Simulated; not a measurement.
# 1T (CdI2-type) ZrS₂

Computed with LDA (plane waves, PAW).

Run with plane-wave cutoff 520 eV, 12×12×6 k mesh (along the axes of the cell as run), scalar-relativistic PAW data made under PBE.

Cell: relaxed at this level.

For 1T (CdI2-type) ZrS₂, the elastic constant C11 is 142 GPa. The elastic constant C12 is 27.7 GPa and the elastic constant C13 comes out as 8.10 GPa. The elastic constant C33 comes out as 47.1 GPa and the elastic constant C44 comes out as 12.3 GPa. The elastic constant C66 comes out as 57.2 GPa and the voigt–Reuss–Hill bulk modulus is 40.3 GPa. The polycrystal shear modulus (Hill average) is 28.4 GPa. The Young modulus comes out as 68.9 GPa and the Poisson ratio comes out as 0.215.

Elastic constants are with the ions relaxed.

Computed values are for the static lattice.
